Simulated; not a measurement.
in.yaml

```yaml
crystal:
  periodic: [false, false, false]
  atoms:
    - {symbol: P, position_ang: [0.051289, -0.006721, 0.000000]}
    - {symbol: H, position_ang: [0.167239, -0.006721, -1.514668]}
    - {symbol: H, position_ang: [-1.053594, 1.304941, 0.000000]}
    - {symbol: H, position_ang: [-0.856968, -1.084959, 0.000000]}
    - {symbol: H, position_ang: [0.167239, -0.006721, 1.514668]}
basis:
  gaussian: {orbitals: STO-3G}
magnetization: {spin_polarized: false, initial_magnetization: 1}
correlation: {method: mp2, electrons: valence}
accuracy: high
scf: {lower_state_search: off}
```

```sh
$ dft run in.yaml --threads 1 --pin off --events-out ev --progress --plain --max-ram 2393MiB
```

The program prints:

```
these checks for a lower state are left out or cut short: stability, starts, cluster_reference, orbital_swaps, neighbouring_geometries, increment
201 factors; integrals over basis functions are off by at most 2.8e-9 eV
mean field evaluation 1: about -9224.8184 eV, gradient 4.7e0 eV
mean field evaluation 2: about -9224.8614 eV, gradient 4.6e0 eV
mean field evaluation 4: about -9224.9695 eV, gradient 2.1e-1 eV
mean field evaluation 8: about -9224.9698 eV, gradient 9.8e-6 eV
mean field -9224.96978537 eV, -339.0113867033 hartree, gradient 1.8e-8 eV, S^2 0.750000; 0 other end points of the search recorded, 0 dependent functions left out
5 core orbitals not correlated: weight in the atoms' cores, before any rotation towards them, 1.000 or more for the frozen orbitals, at most 0.000 for the correlated occupied ones
reference -9224.96978537 eV, -339.0113867033 hartree; 5, 4 occupied and 3, 4 virtual orbitals, 201 factors
second order -1.55230247 eV of doubles, -0.15607491 eV of singles
Total energy: -9226.67816275 eV, -339.0741684142 hartree
Checks for a lower state left out: stability, starts, cluster_reference, orbital_swaps, neighbouring_geometries, increment
```

Ran on 1 thread of Intel Xeon Platinum 8488C, shared host: 0.06 s wall, 0.16 GiB peak host memory.
